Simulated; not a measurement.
Body-centred tetragonal In was calculated with PBE (PAW).

Numerical settings: plane-wave cutoff 520 eV, 28×28×28 k mesh, Fermi–Dirac smearing of a width set by the program, scalar-relativistic PAW data made under PBE.

Computed at the level's own relaxed cell.

Hill averages of the elastic tensor: K = 35.5 GPa, G = 5.0 GPa. Volume 27.467 Å³/atom, mean atomic mass 114.818 u.

Task: Work out the density, the sound velocities of a polycrystal and the elastic Debye temperature at this level.

Result: ρ = 1.66054 × 114.818/27.467 = 6.941 g/cm³. v_l = √[(K + 4G/3)/ρ] = 2.465 km/s and v_t = √(G/ρ) = 0.849 km/s. The mean follows from 3/v_m³ = 1/v_l³ + 2/v_t³: v_m = 0.965 km/s. Θ_D = (ħ/k_B) v_m (6π²/V)^(1/3) = 76.38 K Å s/km × 0.965 × 1.2919 Å⁻¹ = 95 K, counting all atoms of the cell.
